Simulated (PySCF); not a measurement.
Does the structure fit the spectrum?

A compound C3H2O gives the data below (simulated from a calculation) and was assigned the structure `C=C=C=O`.

¹³C{¹H} NMR (computed): δ 181.1 (CH), 92.1 (CH), 84.8 (C).

¹H NMR (400 MHz, computed): δ 9.50 (d, J = 1.0 Hz, 1H), 3.10 (d, J = 1.0 Hz, 1H).

- GFN2-xTB structure
- spin–spin couplings from B3LYP/pcJ-1
- NMR shieldings at PBE0/pcSseg-1/GIAO
- code: PySCF 2.14.0 with density-fitted response routines
- one computed conformer, gas phase, non-relativistic Hamiltonian

Chemical shifts δ = σref − σ; TMS for ¹H (σ = 31.72 ppm), ¹³C (σ = 186.93 ppm), all at this level.

Q: Compare with the shifts computed for the proposed structure, pairing carbons in order of shift.

A: Atoms are numbered as in `[CH2:1]=[C:2]=[C:3]=[O:4]`; H(Xn) means a hydrogen on atom n.

```csv
atom,computed for proposal,given list,difference
C3,267.8,181.1,+86.7
C2,221.7,92.1,+129.6
C1,182.5,84.8,+97.7
```

The rms difference is 106.2 ppm and the largest +129.6 ppm at C2 (central carbon of an allene). The carbon types in order of shift don't match either: C, C, CH2 for the proposal against CH, CH, C in the data. The proposal doesn't fit.

Q: Which isomer fits?

A: SMILES C#CC=O.

Carbon types of the structure: 1 × C, 2 × CH, which accounts for all hydrogens. δC 181.1: aldehyde carbonyl carbon; the double bond to the heteroatom, with no lone-pair donor beside it, deshields it most. δC 92.1: terminal alkyne carbon; sp carbons lie upfield of alkene carbons because the cylindrical π system leaves one tensor component strongly shielded. δC 84.8: alkyne carbon; the triple bond shields along its axis, which puts it between sp3 and sp2 carbons. δH 9.50: hydrogen on an aldehyde carbonyl carbon; the C=O anisotropy and electron withdrawal place aldehyde protons far downfield.

The shifts were computed for this structure.

Multiplet labels drop couplings under 1 Hz and merge nearly equal ones. Shifts are as computed. Against solution values, carbons near 30 ppm lie about +3 ppm off and those near 130 ppm about +5 ppm. Of 1211 compounds with measured shifts, 218 miss one by over three times the rms of a fit or turn the order of signals round; such compounds aren't used in these exercises.

Wall time of the runs with 6 atoms in the input: PBE0/pcSseg-1 NMR shielding (2 runs), 3.4 s each; B3LYP/pcJ-1 indirect spin-spin coupling, 6.6 s. They ran on one thread (processor not recorded). The times give a sense of scale, and aren't a controlled comparison.
